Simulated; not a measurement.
Reaction (formal hydrolysis of a C–O bond): `COC(N)(F)F` + H₂O → `NC(O)(F)F` + CH₃OH

Calculated with an electronic-structure code (gas phase, PBE0-D4/def2-TZVP geometries, no zero-point term in ΔE). CCSD(T)/CBS is the MP2 limit (def2-TZVPP, def2-QZVPP) plus CCSD(T) − MP2 in def2-TZVPP, frozen cores. This one scheme is used for every species. Functionals use def2-TZVPP. B3LYP here is the variant with VWN-RPA as its local correlation; programs differ in this. One conformer a species, not always the lowest.

| level | ΔE (kcal/mol) | difference from CCSD(T)/CBS |
| --- | --- | --- |
| PBE-D4 | 2.2 | -1.6 |
| r2SCAN-D4 | 2.8 | -1.0 |
| PBE0-D4 | 2.2 | -1.6 |
| ωB97X-V | 2.7 | -1.1 |
| ωB97M-V | 2.7 | -1.1 |
| B2PLYP | 2.3 | -1.5 |
| B3LYP | 1.5 | -2.3 |
| HF/def2-TZVPP | 1.2 | -2.6 |
| MP2/def2-TZVPP | 3.5 | -0.3 |
| CCSD/def2-TZVPP | 2.9 | -0.9 |
| CCSD(T)/def2-TZVPP | 3.2 | -0.6 |
| HF/def2-QZVPP | 1.3 | -2.5 |
| MP2/def2-QZVPP | 3.9 | 0.1 |
| SCS-MP2/def2-QZVPP | 3.3 | -0.5 |
| HF/CBS(def2) | 1.3 | -2.5 |
| MP2/CBS(def2) | 4.1 | 0.3 |
| CCSD(T)/CBS | 3.8 | 0 |

Largest T1 diagnostic among the species: 0.011.

In def2-TZVPP, CCSD(T) changes the Hartree–Fock value by +2.1 kcal/mol (the triples alone add +0.4 kcal/mol) and MP2 changes it by +2.4 kcal/mol. The D4 term adds +1.2 kcal/mol with B3LYP and +0.7 kcal/mol with PBE0; it sums over pairs of atoms, weighted by their polarisabilities, and B3LYP, whose exchange is more repulsive, gets the larger term.

CCSD(T)/CBS has its own doubt, a few kJ/mol and more with outer-core shells, so smaller differences from it don't rank the levels.

Wall-clock times of runs on species here (3 to 11 atoms): PBE0-D4/def2-TZVPP single point (4 runs), 0.2 to 3 s each on 2 to 4 threads; B97M-V/def2-TZVPP single point (3 runs), 0.55 to 8.5 s each on 2 threads; MP2/def2-QZVPP single point (2 runs), 20 to 28 s each on 2 to 4 threads; CCSD(T)/def2-TZVPP single point (4 runs), 0.3 s to 2.9 min each on 2 to 4 threads. They ran on Arm Neoverse V1 or Intel Xeon Platinum 8259CL (where recorded). Some hosts were shared with other jobs. The program was a development build.
